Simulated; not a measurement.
TlSe (I4/mcm, No. 140) was calculated with PBE-D3(BJ) (PAW).

Numerical settings: plane-wave cutoff 500 eV, scalar-relativistic PAW data made under PBE.

Computed at the level's own relaxed cell.

### Question
Predict the equilibrium volume per atom, lattice parameter a and lattice parameter c.

### Answer

- equilibrium volume per atom = 28.19 Å³/atom
- lattice parameter a = 8.005 Å
- lattice parameter c = 7.038 Å

Note: a distance lies near a switch of the dispersion term, which can move the cell.

Spin–orbit coupling is not included; it can shift volumes and moduli of such heavy elements.

Static lattice: no zero-point or thermal effects.

Computing time: very roughly 2.9 core-minutes.

The program is an electronic-structure code.
